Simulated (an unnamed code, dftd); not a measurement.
Species: C$_{4}$H$_{5}$, charge 0, doublet. C4H5 (SMILES [C@H]12[C@H](C1)[CH]2, doublet).
B3LYP-D3(BJ)/def2-TZVP minimum from the unnamed code:
```
C
H 1 1.0800
C 1 1.4541 2 129.43
H 3 1.0820 1 125.05 2 3.66
C 3 1.4541 4 125.05 1 81.77
H 5 1.0800 3 129.43 4 -3.66
C 1 1.4962 2 126.14 3 -149.89
H 7 1.0852 1 117.05 2 6.32
H 7 1.0866 8 114.57 1 144.21
```
Charge 0, spin multiplicity 2.

Wanted: enthalpy of formation at 298 K (by atomisation, with harmonic B3LYP-D3(BJ) thermal terms and the atoms' measured values of the G2/97 table; no spin-orbit terms), in kcal/mol. Radicals and triplets start from unrestricted determinants; spin-orbit coupling is neglected. Cores are frozen in correlated methods. No relativity. Where a partner has so few electrons that a lower coupled-cluster level is exact, that level stands in.

```json
[
 {"level": "B3LYP/def2-TZVPD", "program": "unnamed code", "enthalpy of formation at 298 K (kcal/mol)": "108.1"},
 {"level": "r2SCANh-D4/def2-TZVPD", "program": "unnamed code + dftd4", "enthalpy of formation at 298 K (kcal/mol)": "98.2"},
 {"level": "CAM-B3LYP-D3(BJ)/def2-TZVPD", "program": "unnamed code + dftd3", "enthalpy of formation at 298 K (kcal/mol)": "99.6"},
 {"level": "wB97X-V/def2-TZVPD", "program": "unnamed code", "enthalpy of formation at 298 K (kcal/mol)": "99.6"},
 {"level": "CCSDT(Q)/cc-pVDZ", "program": "unnamed code", "enthalpy of formation at 298 K (kcal/mol)": "170.6"}
]
```
